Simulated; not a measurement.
C4H5ClO can be A, `CC(=C=O)CCl`, or B, `C=C1OC1(C)Cl`.

Program: an electronic-structure code. Geometries: PBE0-D4/def2-TZVP. ΔE: electronic, gas phase. CBS: MP2 limit from def2 TZ/QZ plus the TZ coupled-cluster correction, frozen cores. Functionals use def2-TZVPP. B3LYP here is the variant with VWN-RPA as its local correlation; programs differ in this. One conformer a species, not always the lowest.

Problem. Which isomer does CCSD(T)/CBS put lower? Give the gap. (Estimate.)

Solution. The calculation gave: A, by 24.6 kcal/mol.

Problem. Give E(B) − E(A) in kcal/mol with B2PLYP, HF/def2-TZVPP, PBE0-D4, r2SCAN-D4, CCSD(T)/def2-TZVPP, ωB97M-V, B3LYP. (Best estimate.)

Solution. The program gave: B2PLYP 27.2, HF/def2-TZVPP 30.9, PBE0-D4 23.9, r2SCAN-D4 24.5, CCSD(T)/def2-TZVPP 25.1, ωB97M-V 24.5, B3LYP 27.4. None reverses the order clearly.

Largest T1 diagnostic: 0.013.

In def2-TZVPP, CCSD(T) changes the Hartree–Fock value by −5.8 kcal/mol (the triples alone add −0.4 kcal/mol) and MP2 changes it by −5.2 kcal/mol.

Wall-clock times of runs on species here (11 atoms): PBE0-D4/def2-TZVPP single point (2 runs), 3.3 to 3.5 s each; CCSD(T)/def2-TZVPP single point (2 runs), 4.4 min each. They ran on 4 threads of Arm Neoverse V1. The hosts were shared with other jobs. The program was a development build.
